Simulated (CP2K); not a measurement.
**MNDO run of CClF (SMILES F[C]Cl)**

What is the energy difference between two shapes of CClF at MNDO? 

Program for the calculation: CP2K 2026.2.

6 further runs of the same task are left out: 6 set aside as unsound or not needed.

### 1 The structure to begin with

CClF: 3 atoms, total charge 0, spin state triplet. SMILES: `F[C]Cl`. Geometry: relaxed at GFN2-xTB.

Bond lengths: F1–C2 1.331 Å, C2–Cl3 1.644 Å. Angles: F1–C2–Cl3 123.8°.

### 2 A single-point energy at MNDO

molecule.pdb reads:

```
HETATM    1 F    MOL A   1      -0.999   0.639  -0.474  1.00  0.00           F
HETATM    2 C    MOL A   1      -0.217  -0.392  -0.161  1.00  0.00           C
HETATM    3 Cl   MOL A   1       1.215  -0.247   0.634  1.00  0.00          CL
END
```

calc.inp reads:

```
&GLOBAL
    PROJECT calc
    RUN_TYPE ENERGY
    PRINT_LEVEL MEDIUM
&END GLOBAL

&FORCE_EVAL
    METHOD Quickstep
    &DFT
        MULTIPLICITY 3
        LSD T
        &QS
            METHOD MNDO
            EPS_DEFAULT 1.0E-10
            &SE
                &COULOMB
                    CUTOFF [angstrom] 50
                    RC_RANGE [angstrom] 0
                &END COULOMB
                &EXCHANGE
                    CUTOFF [angstrom] 50
                    RC_RANGE [angstrom] 0
                &END EXCHANGE
            &END SE
        &END QS
        # isolated system
        &POISSON
            PERIODIC NONE
            POISSON_SOLVER ANALYTIC
        &END POISSON
        &SCF
            SCF_GUESS ATOMIC
            EPS_SCF 1.0E-06
            MAX_SCF 80
            ADDED_MOS 2
            &DIAGONALIZATION
                ALGORITHM STANDARD
            &END DIAGONALIZATION
            &MIXING
                METHOD DIRECT_P_MIXING
                ALPHA 0.4
            &END MIXING
        &END SCF
        &PRINT
            &MOMENTS
                PERIODIC F
                REFERENCE COM
                MAX_MOMENT 1
            &END MOMENTS
            &MO ON
                ENERGIES T
                OCCUPATION_NUMBERS T
                NDIGITS 6
                &EACH
                    QS_SCF 0
                &END EACH
                ADD_LAST NUMERIC
            &END MO
            &HIRSHFELD OFF
            &END HIRSHFELD
        &END PRINT
    &END DFT
    # atoms, cell and kinds
    &SUBSYS
        &CELL
            ABC 18.2 17 17.1
            PERIODIC NONE
        &END CELL
        &TOPOLOGY
            COORD_FILE_NAME molecule.pdb
            COORD_FILE_FORMAT PDB
            CONN_FILE_FORMAT OFF
            &CENTER_COORDINATES
            &END CENTER_COORDINATES
        &END TOPOLOGY
    &END SUBSYS
&END FORCE_EVAL
```

Started as:

```bash
$ OMP_NUM_THREADS=1 cp2k.psmp -i calc.inp > calc.out 2>&1
```

Log:

```text
CP2K| version string:                                       CP2K version 2026.2
[...]
 GLOBAL| Method name                                                        CP2K
[...]
 GLOBAL| Run type                                                         ENERGY
[...]
                             - Atoms:                                          3
[...]
                             - Spherical basis functions:                     12
[...]
 Number of electrons:                                                         10
[...]
     1 P_Mix/Diag. 0.40E+00    0.0     0.42321733       -32.8293394009 -3.28E+01
[...]
    18 DIIS/Diag.  0.51E-06    0.0     0.00000073       -35.2510022215 -2.31E-11
  *** SCF run converged in    18 steps ***
  Core-core repulsion energy [eV]:                            717.57112635525459
  Core Hamiltonian energy [eV]:                             -1593.11780154686130
  Two-electron integral energy [eV]:                         -167.36375517051093
  Electronic energy [eV]:                                   -1676.79967913211681
  Total energy [eV]:                                         -959.22855277686233
  Atomic reference energy [eV]:                               959.78881833281764
  Heat of formation [kcal/mol]:                                12.92003167532601
[...]
 SE_DIPOLE| Moment [Debye]         -0.68514651       0.40051505      -0.32909753
 SE_DIPOLE| Derivative [a.u.]       0.00000000       0.00000000       0.00000000
 ENERGY| Total FORCE_EVAL ( QS ) energy [hartree]            -35.251002221474536
[...]
```

It took 1.5 s on 1 thread of Intel Xeon Platinum 8259CL at 2.50GHz (Skylake/Cascade Lake), shared host; peak memory 0.18 GiB.

### 3 The distorted shape, same level

molecule.pdb reads:

```
HETATM    1 F    MOL A   1      -0.969   0.570  -0.497  1.00  0.00           F
HETATM    2 C    MOL A   1      -0.276  -0.284   0.010  1.00  0.00           C
HETATM    3 Cl   MOL A   1       1.227  -0.108   0.588  1.00  0.00          CL
END
```

job.inp reads:

```
&global
  project job
  run_type ENERGY
  print_level MEDIUM
&end
&force_eval
  method QS
  &dft
    multiplicity 3
    uks T
    &qs
      method MNDO
      eps_default 1.0E-10
      &se
        &coulomb
          cutoff [angstrom] 50
          rc_range [angstrom] 0
        &end
        &exchange
          cutoff [angstrom] 50
          rc_range [angstrom] 0
        &end
      &end
    &end
    &poisson
      periodic NONE
      poisson_solver ANALYTIC
    &end
    &scf
      scf_guess ATOMIC
      eps_scf 1.0E-06
      max_scf 80
      added_mos 2
      &diagonalization
        algorithm STANDARD
      &end
      &mixing
        method DIRECT_P_MIXING
        alpha 0.4
      &end
    &end
    &print
      &moments
        periodic F
        reference COM
        max_moment 1
      &end
      &mo ON
        energies T
        occupation_numbers T
        ndigits 6
        &each
          qs_scf 0
        &end
        add_last NUMERIC
      &end
      &hirshfeld OFF
      &end
    &end
  &end
  &subsys
    &cell
      abc 18.2 16.9 17.1
      periodic NONE
    &end
    &topology
      coord_file_name molecule.pdb
      coord_file_format PDB
      conn_file_format OFF
      &center_coordinates
      &end
    &end
  &end
&end
```

Started as:

```bash
$ OMP_NUM_THREADS=1 cp2k.psmp -i job.inp -o job.out
```

Log:

```text
CP2K| version string:                                       CP2K version 2026.2
[...]
 GLOBAL| Method name                                                        CP2K
[...]
 GLOBAL| Run type                                                         ENERGY
[...]
                             - Atoms:                                          3
[...]
                             - Spherical basis functions:                     12
[...]
 Number of electrons:                                                         10
[...]
     1 P_Mix/Diag. 0.40E+00    0.0     0.39604061       -32.6342389117 -3.26E+01
[...]
    18 DIIS/Diag.  0.16E-06    0.0     0.00000019       -35.2476784037 -8.13E-12
  *** SCF run converged in    18 steps ***
  Core-core repulsion energy [eV]:                            747.54768543482567
  Core Hamiltonian energy [eV]:                             -1593.53147548288803
  Two-electron integral energy [eV]:                         -226.30863409406467
  Electronic energy [eV]:                                   -1706.68579252992049
  Total energy [eV]:                                         -959.13810709509471
  Atomic reference energy [eV]:                               959.78881833281764
  Heat of formation [kcal/mol]:                                15.00575881116745
[...]
 SE_DIPOLE| Moment [Debye]         -0.36148632      -0.09151978      -0.12636425
 SE_DIPOLE| Derivative [a.u.]       0.00000000       0.00000000       0.00000000
 ENERGY| Total FORCE_EVAL ( QS ) energy [hartree]            -35.247678403683999
[...]
```

It took 1.5 s on 1 thread of Intel Xeon Platinum 8259CL at 2.50GHz (Skylake/Cascade Lake), shared host; peak memory 0.19 GiB.

### 4 Outcome

Level: MNDO.

```
                                           quantity          value
                          first shape: total energy   -35.25100 Eh
                         first shape: dipole moment         0.86 D
    first shape: HOMO energy (highest over α and β)      -10.26 eV
     first shape: LUMO energy (lowest over α and β)       -1.18 eV
                     first shape: heat of formation  12.9 kcal/mol
                      distorted shape: total energy   -35.24768 Eh
                     distorted shape: dipole moment         0.39 D
distorted shape: HOMO energy (highest over α and β)       -9.90 eV
 distorted shape: LUMO energy (lowest over α and β)       -0.55 eV
                 distorted shape: heat of formation  15.0 kcal/mol
             energy change with the atoms displaced       0.090 eV
```

**Reading.** With the atoms displaced the energy rises by 0.09 eV (2.1 kcal/mol). The first shape isn't relaxed at this level, so the change isn't measured from a minimum.
